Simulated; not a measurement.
**AlH3S2: harmonic frequencies at the relaxed geometry from a Python script**

The task is harmonic frequencies at the relaxed geometry, for AlH3S2. SMILES: [SH][AlH][SH].

Program: an electronic-structure code through its Python package. Level of theory: B3LYP/cc-pVDZ. These are calculated values, not measurements.

## (1) The structure

Bond lengths: S1–Al2 2.245 Å, Al2–S3 2.242 Å, S1–H4 1.421 Å, Al2–H5 1.606 Å, S3–H6 1.403 Å. Angles: S1–Al2–S3 118.7°, S1–Al2–H5 120.6°, S3–Al2–H5 120.7°, Al2–S1–H4 88.7°, Al2–S3–H6 93.3°.

The script holds or builds the structure itself.

## (2) The script

freq_alh3s2.py reads:

```python
import itertools

import dft as az
from ase.data import atomic_numbers, covalent_radii
import numpy as np

BASIS_SET = "cc-pVDZ"
XC = "b3lyp"

GEOMETRY = """
S    -1.27960   -1.20280   -1.17680
Al    0.46360    0.03940   -0.50010
S     1.38210   -0.39220    1.49950
H    -2.15000   -0.24420   -0.59030
H     1.05690    1.19670   -1.44200
H     0.56900    0.53900    2.16350
"""

system = az.Crystal.molecule()
for line in GEOMETRY.strip().splitlines():
    symbol, *xyz = line.split()
    system = system.atom(symbol, [float(v) for v in xyz])

calc = system.calculation()
calc = calc.basis(gaussian=BASIS_SET).functional(XC)
symbols = [site.symbol for site in system.cartesian_sites]
start = np.array([site.position_ang for site in system.cartesian_sites], dtype=float)
r = calc.relax(force_tolerance=0.003).run().report
end = np.array(r["positions_ang"])

radius = [covalent_radii[atomic_numbers[s]] for s in symbols]
span = lambda where, i, j: np.linalg.norm(where[i] - where[j])
bonded = [(i, j) for i, j in itertools.combinations(range(len(symbols)), 2) if min(span(start, i, j), span(end, i, j)) < 1.2 * (radius[i] + radius[j])]
print("pair        before    after (A)")
for i, j in bonded:
    print(f"{symbols[i]}{i}-{symbols[j]}{j}".ljust(10), f"{span(start, i, j):8.4f} {span(end, i, j):8.4f}")

minimum = az.Crystal.molecule()
for symbol, place in zip(symbols, end):
    minimum = minimum.atom(symbol, place.tolist())
vibrating = minimum.calculation()
vibrating = vibrating.basis(gaussian=BASIS_SET)
vibrating = vibrating.functional(XC)
vibrating = vibrating.phonons(temperatures=(298.15, 498.15, 100))
vib = vibrating.run().report["vibrations"]
sums = vib["harmonic_sums"]
modes = [m["omega_inv_cm"] for m in sums["modes_at_gamma"] if m["rigid_motion"] == "no"]
for number, w in enumerate(modes, start=1):
    print(f"mode {number:2d} {w:9.1f} 1/cm {w / 8065.544 * 1000:8.2f} meV")
print("imaginary modes:", sum(w < 0 for w in modes), " zero-point energy:", round(sums["zero_point_energy_ev"], 4), "eV")
print("T (K)   F_vib (eV)   S_vib (meV/K)   C_vib (meV/K)")
for row in zip(sums["temperatures_k"], sums["vibrational_free_energy_ev"], vib["entropy_ev_per_k"], vib["heat_capacity_ev_per_k"]):
    print(f"{row[0]:6.1f} {row[1]:11.4f} {1000 * row[2]:13.4f} {1000 * row[3]:15.4f}")
```

## (3) The input behind the calls

The package turns the script's settings into the engine's input (first run):

```yaml
crystal:
  periodic: [false, false, false]
  atoms:
    - { symbol: S, position_ang: [-1.2796, -1.2028, -1.1768] }
    - { symbol: Al, position_ang: [0.4636, 0.0394, -0.5001] }
    - { symbol: S, position_ang: [1.3821, -0.3922, 1.4995] }
    - { symbol: H, position_ang: [-2.15, -0.2442, -0.5903] }
    - { symbol: H, position_ang: [1.0569, 1.1967, -1.442] }
    - { symbol: H, position_ang: [0.569, 0.539, 2.1635] }
basis:
  gaussian:
    orbitals: cc-pVDZ
hamiltonian:
  xc: b3lyp
relax:
  f_tol: 0.003
```

## (4) The run

Started as:

```bash
python freq_alh3s2.py
```

Output:

```text
pair        before    after (A)
S0-Al1       2.2449   2.2106
S0-H3        1.4214   1.3595
Al1-S2       2.2424   2.2106
Al1-H4       1.6058   1.5799
S2-H5        1.4033   1.3595
mode  1     129.6 1/cm    16.07 meV
mode  2     201.2 1/cm    24.94 meV
mode  3     265.6 1/cm    32.93 meV
mode  4     421.7 1/cm    52.28 meV
mode  5     460.8 1/cm    57.13 meV
mode  6     518.8 1/cm    64.33 meV
mode  7     567.1 1/cm    70.31 meV
mode  8     691.3 1/cm    85.72 meV
mode  9     699.3 1/cm    86.70 meV
mode 10    1924.1 1/cm   238.56 meV
mode 11    2655.2 1/cm   329.20 meV
mode 12    2655.4 1/cm   329.23 meV
imaginary modes: 0  zero-point energy: 0.6937 eV
T (K)   F_vib (eV)   S_vib (meV/K)   C_vib (meV/K)
 298.1      0.6412        0.4379          0.5318
 398.1      0.5888        0.6053          0.6227
 498.1      0.5208        0.7516          0.6823
```

Run time: 96 s. Hardware: 1 thread of Arm Neoverse V1, shared host; peak memory 0.22 GiB.

## (5) Inputs of later runs

The engine's inputs for the other runs:

Run 2, against run 1:

```diff
@@ -4,6 +4,6 @@
-    - { symbol: S, position_ang: [-1.2796, -1.2028, -1.1768] }
-    - { symbol: Al, position_ang: [0.4636, 0.0394, -0.5001] }
-    - { symbol: S, position_ang: [1.3821, -0.3922, 1.4995] }
-    - { symbol: H, position_ang: [-2.15, -0.2442, -0.5903] }
-    - { symbol: H, position_ang: [1.0569, 1.1967, -1.442] }
-    - { symbol: H, position_ang: [0.569, 0.539, 2.1635] }
+    - { symbol: S, position_ang: [-1.5106697422549982, -1.2750464645117057, -0.8166451546366263] }
+    - { symbol: Al, position_ang: [0.03873122989737118, 0.1182019156623146, -0.07827888879130879] }
+    - { symbol: S, position_ang: [1.0980908725822118, -0.5070857299120575, 1.758492655258083] }
+    - { symbol: H, position_ang: [-1.8285010094744887, -0.483148464688685, -1.8750507877475084] }
+    - { symbol: H, position_ang: [0.3681691621059076, 1.475441383262938, -0.8167314039051274] }
+    - { symbol: H, position_ang: [1.8761794871439974, 0.607537360187195, 1.7820135798224872] }
@@ -15,2 +15,5 @@
-relax:
-  f_tol: 0.003
+phonons:
+  temperatures:
+    t_min: 298.15
+    t_max: 498.15
+    t_step: 100.0
```

## (6) The engine's runs

The 2 runs, in the order started:

| run | kind of run | energy from run 1 (eV) | SCF cycles in all | CPU time (s) |
| --- | --- | --- | --- | --- |
| 1 | relaxation | 0.0000 | 98 | 32 |
| 2 | phonons | 0.0000 | 227 | 64 |

## (7) The relaxation of run 1, step by step

Relaxation path:

```csv
step,E - E(step 1) (eV),largest force component (eV/Å)
1,0.0000,0.9011
2,-0.0608,0.3514
3,-0.0704,0.1535
4,-0.1034,0.2343
5,-0.1654,0.6478
6,-0.2644,0.8298
7,-0.3901,0.5233
8,-0.4934,0.3206
9,-0.5655,0.2759
10,-0.6018,0.0998
11,-0.6040,0.0159
12,-0.6041,0.0023
```

Step 1 is the start.

Before: Bond lengths: S1–Al2 2.245 Å, Al2–S3 2.242 Å, S1–H4 1.421 Å, Al2–H5 1.606 Å, S3–H6 1.403 Å. Angles: S1–Al2–S3 118.7°, S1–Al2–H5 120.6°, S3–Al2–H5 120.7°, Al2–S1–H4 88.7°, Al2–S3–H6 93.3°.

After: Bond lengths: S1–Al2 2.211 Å, Al2–S3 2.211 Å, S1–H4 1.360 Å, Al2–H5 1.580 Å, S3–H6 1.360 Å. Angles: S1–Al2–S3 115.8°, S1–Al2–H5 122.1°, S3–Al2–H5 122.1°, Al2–S1–H4 93.3°, Al2–S3–H6 93.3°.

## (8) Vibrations

Frequencies (cm⁻¹; negative: imaginary): 130, 201, 266, 422, 461, 519, 567, 691, 699, 1924, 2655, 2655.

## (9) Results

| quantity | value |
| --- | --- |
| runs compared | 2 |
| moves of the relaxation of run 1 | 11 |
| energy gained in run 1 | 0.604 eV |
| last largest force component of run 1 | 0.0023 eV/Å |
| highest frequency | 2655 cm⁻¹ |
| imaginary modes | 0 |
| zero-point energy | 0.694 eV |

**Reading.** Run 1: After 11 moves the largest shift is 1.363 Å, of atom 6 (H). So large a move can change the bonding: the results belong to the relaxed structure. All frequencies are real, so the geometry is a minimum. The values are harmonic; measured fundamentals also hold anharmonic shifts, mostly downward for stretches. Notes:
- The frequencies are harmonic and unscaled, in a modest basis.
- b3lyp holds the VWN-RPA fit, as in Gaussian; the form of ORCA and Turbomole is b3lyp5.
- The result belongs to the one conformer reached from this start, and soft torsions count as harmonic oscillators.
